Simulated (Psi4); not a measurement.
# PBE/cc-pVTZ run of MgCl2 (SMILES [Cl][Mg][Cl])

What is the vertical singlet–triplet gap of MgCl2 at PBE/cc-pVTZ? 

The results are computed with Psi4 1.11.

2 further runs of the same task are left out: 2 that didn't finish. Runs told in other sessions of the task aren't counted.

## Step 1: The structure to begin with

MgCl2 has 3 atoms, charge 0, and is taken as a singlet. SMILES: `[Cl][Mg][Cl]`. The shape is that of a PBE0-D4/def2-TZVP optimisation.

Bond lengths: Cl1–Mg2 2.169 Å, Mg2–Cl3 2.169 Å. Angles: Cl1–Mg2–Cl3 179.9°.

## Step 2: Energy and forces at PBE/cc-pVTZ

Input file input.json:

```json
{
 "schema_name": "qcschema_input",
 "schema_version": 1,
 "molecule": {
  "schema_name": "qcschema_molecule",
  "schema_version": 2,
  "symbols": ["Cl", "Mg", "Cl"],
  "geometry": [0.87721087, 3.86033253, 0.8866595, -0.0096376, -0.04006219, -0.00888171, -0.88836025, -3.94272459, -0.9025332],
  "molecular_charge": 0,
  "molecular_multiplicity": 1,
  "fix_symmetry": "c1"
 },
 "driver": "gradient",
 "model": {
  "method": "pbe",
  "basis": "cc-pVTZ"
 },
 "keywords": {
  "puream": true,
  "e_convergence": 1e-09,
  "d_convergence": 1e-08,
  "scf_type": "pk",
  "dft_radial_points": 99,
  "dft_spherical_points": 590,
  "scf_properties": ["WIBERG_LOWDIN_INDICES", "DIPOLE", "MAYER_INDICES"]
 }
}
```

On the command line:

```console
$ psi4 --qcschema input.json -n 1 --memory 1600MB
```

stdout:

```text
[...]
  Running in c1 symmetry.
[...]
  Nuclear repulsion =  134.789972198390871
[...]
  Multiplicity = 1
[...]
  Nalpha       = 23
  Nbeta        = 23
[...]
    Number of basis functions: 102
[...]
   @RKS iter   1: -1120.03000494421076   -2.44734e-01   5.33594e-03 DIIS/ADIIS
[...]
   @RKS iter  10: -1120.17505883565627   -1.81899e-12   1.91260e-09 DIIS
[...]
    Orbital Energies [Eh]
    ---------------------
    Doubly Occupied:
       1A   -100.672165     2A   -100.672164     3A    -46.305394
       4A     -9.157360     5A     -9.157357     6A     -6.977521
       7A     -6.977520     8A     -6.974546     9A     -6.974546
      10A     -6.974545    11A     -6.974545    12A     -2.996716
      13A     -1.790800    14A     -1.790800    15A     -1.783961
      16A     -0.718020    17A     -0.714504    18A     -0.333676
      19A     -0.308931    20A     -0.283222    21A     -0.283222
      22A     -0.278701    23A     -0.278701
[...]
  @RKS Final Energy: -1120.17505883565627
   => Energetics <=
    Nuclear Repulsion Energy =            134.7899721983908705
    One-Electron Energy =               -1819.8375753973580231
    Two-Electron Energy =                 637.4063579938738258
    DFT Exchange-Correlation Energy =     -72.5338136305628467
    Empirical Dispersion Energy =           0.0000000000000000
    VV10 Nonlocal Energy =                  0.0000000000000000
    Total Energy =                      -1120.1750588356562730
[...]
 Multipole Moments:
 ------------------------------------------------------------------------------------
     Multipole            Electronic (a.u.)      Nuclear  (a.u.)        Total (a.u.)
 ------------------------------------------------------------------------------------
 L = 1.  Multiply by 2.5417464519 to convert [e a0] to [Debye]
 Dipole X            :         -0.0029852           -0.0010543           -0.0040395
 Dipole Y            :          0.0008211            0.0002905            0.0011116
 Dipole Z            :          0.0000000           -0.0000000            0.0000000
 Magnitude           :                                                    0.0041896
[...]
  -Total Gradient:
     Atom            X                  Y                   Z
    ------   -----------------  -----------------  -----------------
       1       -0.001084872915    -0.003979819106    -0.000000000000
       2       -0.000025330075     0.000006438029     0.000000000000
       3        0.001110496457     0.003973300723     0.000000000000
[...]
```

The result, in JSON:

```text
{
 "driver": "gradient",
 "model": {
  "method": "pbe",
  "basis": "cc-pVTZ"
 },
 "success": true,
 "return_result": [-0.0010848729154230782, -0.003979819106214921, -1.0929429123072253e-13, -2.5330074712332407e-05, 6.4380287068717e-06, 1.4018281678318132e-13, 0.001110496457024275, 0.0039733007226324946, 8.900924782771649e-14],
 "properties": {
  "calcinfo_nbasis": 102,
  "calcinfo_nmo": 102,
  "calcinfo_nalpha": 23,
  "calcinfo_nbeta": 23,
  "calcinfo_natom": 3,
  "nuclear_repulsion_energy": 134.78997219839087,
  "return_energy": -1120.1750588356563,
  "return_gradient": [-0.0010848729154230782, -0.003979819106214921, -1.0929429123072253e-13, -2.5330074712332407e-05, 6.4380287068717e-06, 1.4018281678318132e-13, 0.001110496457024275, 0.0039733007226324946, 8.900924782771649e-14],
  "scf_one_electron_energy": -1819.837575397358,
  "scf_two_electron_energy": 637.4063579938738,
  "scf_xc_energy": -72.53381363056285,
  "scf_dipole_moment": [-0.004039467553741738, 0.001111633356992936, 2.3487788567543546e-15],
  "scf_total_energy": -1120.1750588356563,
  "scf_total_gradient": [-0.0010848729154230782, -0.003979819106214921, -1.0929429123072253e-13, -2.5330074712332407e-05, 6.4380287068717e-06, 1.4018281678318132e-13, 0.001110496457024275, 0.0039733007226324946, 8.900924782771649e-14],
  "scf_iterations": 10
 }
}
```

It took 73 s on 1 thread of Intel Xeon Platinum 8488C (Sapphire Rapids), shared host; peak memory 0.99 GiB.

## Step 3: The triplet at the same level

Input file cl2mg.xyz:

```xyz
3
Cl2Mg
Cl     0.464200     2.042800     0.469200
Mg    -0.005100    -0.021200    -0.004700
Cl    -0.470100    -2.086400    -0.477600
```

Input file calc.py:

```python
import psi4

psi4.set_memory(1600000000)
psi4.set_num_threads(1)
psi4.set_output_file('cl2mg.out', False)

with open('cl2mg.xyz') as f:
    atoms = ''.join(f.readlines()[2:])
geom = psi4.geometry('0 3\n' + atoms + 'symmetry c1\nno_reorient\nno_com')

psi4.set_options({
    'basis': 'cc-pVTZ',
    'reference': 'uks',
    'puream': True,
    'e_convergence': 1e-09,
    'd_convergence': 1e-08,
    'scf_type': 'pk',
    'dft_radial_points': 99,
    'dft_spherical_points': 590,
    'maxiter': 100,
})

result, w = psi4.gradient('pbe', molecule=geom, return_wfn=True)
psi4.oeprop(w, 'MAYER_INDICES', 'QUADRUPOLE', 'DIPOLE', title='PBE')
print('gradient / Eh bohr^-1')
print(result.np.round(6))
print(f'energy = {w.energy():.10f} Eh')
```

On the command line:

```console
$ python calc.py
```

cl2mg.out (excerpt; [...] marks lines left out):

```text
[...]
  Running in c1 symmetry.
[...]
  Nuclear repulsion =  134.789972260896889
[...]
  Multiplicity = 3
[...]
  Nalpha       = 24
  Nbeta        = 22
[...]
    Number of basis functions: 102
[...]
   @UKS iter   1: -1119.89272710060163   -1.07456e-01   4.28176e-03 ADIIS/DIIS
[...]
   @UKS iter  23: -1119.98699920084823   -4.75893e-10   9.49514e-09 DIIS
[...]
   @S^2 Observed:                2.001761063E+00
[...]
  @UKS Final Energy: -1119.98699920084823
   => Energetics <=
    Nuclear Repulsion Energy =            134.7899722608968887
    One-Electron Energy =               -1818.3058126134167196
    Two-Electron Energy =                 635.9649112912751434
    DFT Exchange-Correlation Energy =     -72.4360701396037001
    Empirical Dispersion Energy =           0.0000000000000000
    VV10 Nonlocal Energy =                  0.0000000000000000
    Total Energy =                      -1119.9869992008482313
  UHF NO Occupations:
  HONO-2 :   22  A 1.9997721
  HONO-1 :   23  A 1.0000000
[...]
  -Total Gradient:
     Atom            X                  Y                   Z
    ------   -----------------  -----------------  -----------------
       1       -0.010446092558    -0.045776997446    -0.010521008541
       2        0.000166287931    -0.000046952126     0.000038580847
       3        0.010280121935     0.045823861660     0.010482501581
[...]
 Multipole Moments:
 ------------------------------------------------------------------------------------
     Multipole            Electronic (a.u.)      Nuclear  (a.u.)        Total (a.u.)
 ------------------------------------------------------------------------------------
 L = 1.  Multiply by 2.5417464519 to convert [e a0] to [Debye]
 Dipole X            :          0.3086532           -0.3051908            0.0034624
 Dipole Y            :          1.8803827           -1.8814113           -0.0010286
 Dipole Z            :          0.3772283           -0.3764334            0.0007949
 Magnitude           :                                                    0.0036984
 L = 2.  Multiply by 1.3450342976 to convert [e a0^2] to [Debye ang]
 Quadrupole XX       :        -53.7680851           26.4987229          -27.2693621
 Quadrupole XY       :       -117.7844258          117.1156860           -0.6687398
[...]
```

Standard output:

```text
gradient / Eh bohr^-1
[[-1.0446e-02 -4.5777e-02 -1.0521e-02]
 [ 1.6600e-04 -4.7000e-05  3.9000e-05]
 [ 1.0280e-02  4.5824e-02  1.0483e-02]]
energy = -1119.9869992008 Eh
```

Run time: 83 s. Hardware: 1 thread of Intel Xeon Platinum 8488C (Sapphire Rapids), shared host; peak memory 0.99 GiB.

## Step 4: Outcome

Level: PBE/cc-pVTZ.

```
                                        quantity           value
                           singlet: total energy  -1120.17506 Eh
                          singlet: dipole moment          0.01 D
                            singlet: HOMO energy        -7.58 eV
                            singlet: LUMO energy        -2.45 eV
                          singlet: HOMO–LUMO gap         5.13 eV
               singlet: largest force on an atom      0.212 eV/Å
                           triplet: total energy  -1119.98700 Eh
                          triplet: dipole moment          0.01 D
     triplet: HOMO energy (highest over α and β)        -3.17 eV
                                   triplet: ⟨S²⟩           2.002
               triplet: largest force on an atom      2.474 eV/Å
vertical energy of the triplet above the singlet        5.117 eV
```

What this shows: At this shape the triplet lies 5.12 eV (118 kcal/mol) above the singlet.
